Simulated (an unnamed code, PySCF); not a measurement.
The pair A = HCl (SMILES Cl) (first 2 atoms), B = HCl (SMILES Cl); geometry from B3LYP-D3(BJ)/def2-TZVP.
(charge 0, multiplicity 1):
```xyz
4

Cl    -0.1630     0.3794    -0.1016
H      0.9635    -0.2287    -0.1961
Cl     0.3786     0.1371     3.5999
H      0.0056     0.3224     2.3810
```

Frozen-core correlation. CBS(a, b) extrapolates the correlation energy as X⁻³ and adds the Hartree–Fock energy of set b. MP2 and its Hartree–Fock in aug-cc-pV(Q+d)Z are density fitted.

Run with the unnamed code (Gaussian orbitals); PySCF for the dispersion terms.

The monomers are drawn apart, rigid, along the line of their centres of mass. Counterpoise-corrected interaction energies (kcal/mol):

| level | R = 4.707 Å | R = 5.702 Å |
|---|---|---|
| PBE/def2-TZVPPD | -0.8424 | -0.2870 |
| PBE-D3(BJ)/def2-TZVPPD | -1.0972 | -0.3699 |
| wB97M-V/def2-TZVPPD | -0.8835 | -0.3284 |
| MP2/CBS(aug-cc-pV(T+d)Z, aug-cc-pV(Q+d)Z) + ΔCCSD(T)/aug-cc-pV(T+d)Z | -0.9269 | -0.3310 |

Q: R is the distance of the centres of mass. Find the local exponent m of E ∝ R⁻ᵐ between the two points.

A: 
m = ln(E₁/E₂)/ln(R₂/R₁): PBE/def2-TZVPPD 5.6; PBE-D3(BJ)/def2-TZVPPD 5.7; wB97M-V/def2-TZVPPD 5.2; MP2/CBS(aug-cc-pV(T+d)Z, aug-cc-pV(Q+d)Z) + ΔCCSD(T)/aug-cc-pV(T+d)Z 5.4. For scale, two fixed dipoles give m = 3, dipole and quadrupole 4, quadrupoles 5, and dispersion or dipole-induced dipole 6 at long range; at these distances several terms mix, and what is left of overlap and damping shifts m, so it need not match one of them.

The unnamed code is a quantum-chemistry and plane-wave program.
